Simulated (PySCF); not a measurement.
A run for PySCF: R-HF/3-21G on CHN (SMILES C#N), a point of a bond scan (R = 1.067 Å).

```python
from pyscf import gto, scf, dft, mp
from pyscf.data.elements import chemcore

mol = gto.M(
    atom='''
    C    -0.00000000   -0.00000000   -0.49688465
    N     0.00000000    0.00000000    0.64927711
    H     0.00000000    0.00000000   -1.56363187
    ''',
    basis='3-21g',
    charge=0, spin=0, verbose=3, max_memory=1800)
mf = scf.RHF(mol)
mf.conv_tol = 1e-8
mf.max_cycle = 100
mf.kernel()
if not mf.converged:
    mf = mf.newton().run(mf.mo_coeff, mf.mo_occ)
```

The log:

```
converged SCF energy = -92.3536587778639
```

The calculation finished and met its thresholds.

Cost: very roughly 0.06 core-seconds.
